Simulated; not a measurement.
Input file for the program: R-CCSD(T)/aug-cc-pVQZ on H2O (SMILES O).

Input:
```yaml
crystal:
  periodic: [false, false, false]
  atoms:
    - {symbol: O, position_ang: [-0.11786299, 0.47640882, -0.54995789]}
    - {symbol: H, position_ang: [0.71182321, 0.02537940, -0.36267374]}
    - {symbol: H, position_ang: [-0.44368479, 0.75882887, 0.31090722]}
basis:
  gaussian:
    orbitals: aug-cc-pVQZ
magnetization: {spin_polarized: false}
correlation: {method: ccsd_t, electrons: outside_noble_gas}
scf: {lower_state_search: off}
```

The head of its log:

```
WARN dft: RAYON_NUM_THREADS=1 ignored (pool sized by the plan → 1); use --threads N
Functional definition: HF
these checks for a lower state are left out or cut short: stability, starts, cluster_reference, orbital_swaps, neighbouring_geometries, increment
integrals: 0.53 GiB planned
1027 factors; integrals over basis functions are off by at most 9.8e-4 eV
mean field: 0.31 GiB planned
mean field evaluation 1: about -2067.9644 eV, gradient 3.4e1 eV
mean field evaluation 2: about -2067.9643 eV, gradient 3.4e1 eV
mean field evaluation 4: about -2069.8417 eV, gradient 1.4e0 eV
mean field evaluation 8: about -2069.8494 eV, gradient 4.6e-5 eV
mean field -2069.84940782 eV, -76.0655627432 hartree, gradient 1.7e-6 eV, S^2 0.000000; 0 other end points of the search recorded, 0 dependent functions left out
1 core orbitals not correlated
reference -2069.84940782 eV, -76.0655627432 hartree; 4, 4 occupied and 167, 167 virtual orbitals, 1027 factors
```

### Question
Predict the final total energy.

### Answer
-76.3636 hartree (reference determinant -76.0656, T1 diagnostic 0.009).
